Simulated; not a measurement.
Rock-salt RbI was calculated with HSE06-D3(BJ) (PAW).

Run with plane-wave cutoff 460 eV, 6×6×6 k mesh, Fermi–Dirac smearing 0.01 eV, scalar-relativistic PAW data made under PBE.

On both sides of the equilibrium volume: at 46.467 Å³/atom the pressure is 0.11 GPa and the direct gap at Γ 5.044 eV; at 48.015 Å³/atom they are -0.31 GPa and 4.962 eV. The fitted bulk modulus is 13.2 GPa.

Problem. Work out the volume deformation potential of this gap and its pressure coefficient, in two ways.

Solution. a_V = dE_g/d ln V = (4.962 − 5.044)/ln(48.015/46.467) = -2.50 eV. Since dP = −B d ln V, dE_g/dP = −a_V/B = 189 meV/GPa. Straight from the pressures: (5.044 − 4.962)/(0.11 − (-0.31)) = 195 meV/GPa. At this level and over this range the gap at Γ widens under pressure.

Spin–orbit coupling is not included; with these elements it can move the gap by several tenths of an eV or more.

The program is a quantum-chemistry and plane-wave code.
